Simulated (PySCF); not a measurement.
HLi, charge +1, doublet, at the geometry of the source list (a state made from the parent by changing its charge; the spin is typed, not shown lowest). Base run: PySCF with SVWN5/def2-SVP.

Geometry (Å):
```xyz
2

Li     0.0000     0.0000     0.8200
H      0.0000     0.0000    -0.8200
```
Charge +1, spin multiplicity 2.
Orbitals are unrestricted.
All else is at PySCF's defaults.

Each row names what was changed in the base input (with any setting that the change needs).

```csv
change,E (Eh),HOMO (eV),<S^2>
base,-7.61174,-15.65,0.750
functional = m06l,-7.78724,-16.22,0.750
functional = m062x,-7.76692,-18.71,0.750
functional = b97-1,-7.77498,-17.18,0.750
functional = bp86,-7.76480,-15.94,0.750
functional = m06,-7.77687,-17.19,0.750
functional = mn12l,-7.78436,-15.89,0.750
functional = lc_wpbe,-7.76120,-20.62,0.750
functional = pbe; dispersion = d4,-7.74589,-15.92,0.750
functional = r2scan,-7.77043,-16.37,0.750
functional = hf,-7.72499,-22.17,0.750
functional = pbe0,-7.75335,-17.53,0.750
functional = blyp,-7.76653,-15.75,0.750
```

Absolute energies of different levels of theory aren't comparable as measures of quality.

Open shells are given as the SCF converged; they aren't shown to be the lowest states, and a large step between rows can be another state.
